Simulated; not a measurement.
Program: an electronic-structure code.

Input file:

```yaml
crystal:
  periodic: [false, false, false]
  atoms:
    - { symbol: "N", position_ang: [-0.393892, 0.426498, -0.280013] }
    - { symbol: C, position_ang: [0.405795, -0.439938, 0.288057] }
    - { symbol: Si, position_ang: [1.445625, -1.565049, 1.027267] }
    - { symbol: H, position_ang: [-1.066239, 0.160941, -1.001133] }
    - { symbol: H, position_ang: [-0.3913, 1.417538, -0.034188] }
magnetization:
  spin_polarized: true
  initial_magnetization: 1
basis:
  gaussian: { orbitals: def2-SVP }
hamiltonian:
  xc: b3lyp
  dispersion: d4
neb:
  order_check: false
  images: 5
  f_tol: 0.03
  max_iterations: 8
  spring: 20.0
  final_atoms:
    - { symbol: "N", position: [-0.53516727, 0.96286671, -0.28630172] }
    - { symbol: C, position: [0.05735221, -0.10805808, 0.02947524] }
    - { symbol: Si, position: [0.99486583, -1.51569447, 0.5994013] }
    - { symbol: H, position: [-0.33080801, -1.10393106, -0.5935677] }
    - { symbol: H, position: [-0.18625377, 1.7648069, 0.25098288] }
  initial_path: idpp
```

Command:

```bash
$ dft run input.yaml --threads 1 --pin off --max-ram 2048MiB --backend cpu --events-out ev --progress --plain --runs-dir out
```

**Question.** Does this input run?

**Answer.** The program refused the input.

```
Error: 5 input errors — fix all and re-run
  1. invalid value for `neb.final_atoms`: atom 0 takes position alone, and under basis.gaussian position_ang alone
  2. invalid value for `neb.final_atoms`: atom 1 takes position alone, and under basis.gaussian position_ang alone
  3. invalid value for `neb.final_atoms`: atom 2 takes position alone, and under basis.gaussian position_ang alone
  4. invalid value for `neb.final_atoms`: atom 3 takes position alone, and under basis.gaussian position_ang alone
  5. invalid value for `neb.final_atoms`: atom 4 takes position alone, and under basis.gaussian position_ang alone
```

Run time: the B3LYP-D4/def2-SVP path search behind this (5 atoms in its input) lasted 0.03 s of wall time on one thread of Arm Neoverse V1. The host was shared, so the time is rough. The program was a development build.
